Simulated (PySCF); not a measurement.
**SiNH4 (SMILES N[SiH2]): UCISD/STO-6G**

What is the vertical ionisation energy of SiNH4 at UCISD/STO-6G? 

The calculation is run with PySCF 2.14.0.

4 further runs of the same task are left out: 4 set aside as unsound or not needed.

**1. Starting point**

The species is SiNH4 (6 atoms), meant as a doublet with charge 0. As SMILES, `N[SiH2]`. Geometry: relaxed at PBE0-D4/def2-TZVP. This is one conformer, not always the lowest.

Bond lengths: N1–Si2 1.725 Å, N1–H3 1.008 Å, N1–H4 1.008 Å, Si2–H5 1.493 Å, Si2–H6 1.493 Å. Angles: N1–Si2–H5 107.3°, N1–Si2–H6 107.3°, Si2–N1–H3 119.9°, Si2–N1–H4 119.9°, H5–Si2–H6 110.5°, H3–N1–H4 110.9°.

**2. A single-point energy at UCISD/STO-6G**

Input file run.py:

```python
# N[SiH2]
from pyscf import gto, scf, ci

system = gto.M(
    atom='''
N   -0.062300  -0.863500   0.020900
Si   0.307400   0.815300   0.161600
H    0.565000  -1.475900  -0.476400
H   -0.503600  -1.346500   0.787600
H    0.657400   1.307800  -1.204100
H   -0.921600   1.498900   0.664300
''',
    max_memory=1860,
    basis='sto-6g',
    spin=1,
    verbose=3,
)

hf = scf.UHF(system)
hf.conv_tol = 1e-10
hf.kernel()
if not hf.converged:
    hf = hf.newton().run(hf.mo_coeff, hf.mo_occ)

cisd = ci.CISD(hf, frozen=6)
cisd.kernel()
e_final = cisd.e_tot
print('E = %.10f Eh' % e_final)
```

Command:

```console
$ OMP_NUM_THREADS=1 python run.py
```

What it wrote:

```text
converged SCF energy = -344.436814025039  <S^2> = 0.75153393  2S+1 = 2.0015333
E(UCISD) = -344.5371495738061  E_corr = -0.1003355487672961
E = -344.5371495738 Eh
```

Wall time 0.95 s (1 thread of Arm Neoverse V1, shared host); peak memory 0.1 GiB.

**3. The singlet cation**

Input file job.py:

```python
from pyscf import gto, ci

system = gto.M(
    atom='''
N     -0.062300    -0.863500     0.020900
Si     0.307400     0.815300     0.161600
H      0.565000    -1.475900    -0.476400
H     -0.503600    -1.346500     0.787600
H      0.657400     1.307800    -1.204100
H     -0.921600     1.498900     0.664300
''',
    verbose=3,
    basis='sto-6g',
    charge=1,
    max_memory=1860,
    spin=0,
)

hf = system.RHF()
hf.conv_tol = 1e-10
hf.kernel()
if not hf.converged:
    hf = hf.newton().run(hf.mo_coeff, hf.mo_occ)

cisd = ci.CISD(hf, frozen=6)
cisd.kernel()
e_final = cisd.e_tot
print(f'total energy: {e_final:.8f} hartree')
```

Command:

```console
$ OMP_NUM_THREADS=1 python job.py
```

What it wrote:

```text
converged SCF energy = -344.255356132039
E(RCISD) = -344.3925662704723  E_corr = -0.1372101384329452
total energy: -344.39256627 hartree
```

Wall time 1 s (1 thread of Arm Neoverse V1, shared host); peak memory 0.12 GiB.

**4. Summary of results**

At UCISD/STO-6G, 6 core orbitals frozen:

| quantity | value |
| --- | --- |
| doublet SiNH4: total energy | -344.53715 Eh |
| doublet SiNH4: dipole moment (Hartree–Fock density) | 1.60 D |
| doublet SiNH4: HOMO energy (Hartree–Fock orbitals) (highest over α and β) | -5.54 eV |
| doublet SiNH4: LUMO energy (Hartree–Fock orbitals) (lowest over α and β) | 6.57 eV |
| doublet SiNH4: correlation energy (6 core orbitals frozen) | -100.3 mEh |
| doublet SiNH4: ⟨S²⟩ of the reference determinant | 0.752 |
| singlet cation: total energy | -344.39257 Eh |
| singlet cation: HOMO energy (Hartree–Fock orbitals) | -16.69 eV |
| singlet cation: LUMO energy (Hartree–Fock orbitals) | -4.17 eV |
| singlet cation: HOMO–LUMO gap (Hartree–Fock orbitals) | 12.51 eV |
| singlet cation: correlation energy (6 core orbitals frozen) | -137.2 mEh |
| vertical ionisation energy (to the singlet cation) | 3.934 eV |

In words: Removing an electron at fixed nuclei costs 3.93 eV (91 kcal/mol). Only the singlet of the ionised species was computed; a triplet could lie lower. In a minimal basis such a difference can be off by several eV, whatever the method. Mulliken charges (doublet SiNH4) of the mean-field density run from -0.62 on N1 to +0.69 on Si2; they depend strongly on the basis. Mulliken charges (singlet cation) of the mean-field density run from -0.52 on N1 to +1.04 on Si2; they depend strongly on the basis.
